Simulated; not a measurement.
We consider fcc Cu, described by PBEsol (PAW).

Settings: plane-wave cutoff 520 eV, 18×18×18 k mesh, Fermi–Dirac smearing 0.1 eV, perturbation theory, force constants from a 6×6×6 q mesh, no spin polarisation, scalar-relativistic PAW data made under PBE.

Quasi-harmonic lattice constant against temperature at zero pressure (zero-point motion included); the last value is withheld.

```tsv
T (K)	lattice constant (Å)
300	3.5811
400	3.5867
500	3.5927
600	3.5988
700	3.6052
800	?
```

Q: Fit a straight line to the rows shown and predict the value at 800 K, and give the mean linear expansion coefficient over the rows shown.

A: Means: 500 K and 3.59290 Å. Σ(T − T̄)(y − ȳ) = 6.0300 and Σ(T − T̄)² = 100000, so the slope is 6.03e-05 Å/K. Divided by the mean, α = 16.8 × 10⁻⁶/K. At 800 K: 3.59290 + (6.03e-05) × 300 = 3.6110 Å. The run gives 3.6119 Å.

At 300 K the run's own coefficient is 15.2 × 10⁻⁶/K.

Anharmonicity beyond the change of volume is left out.
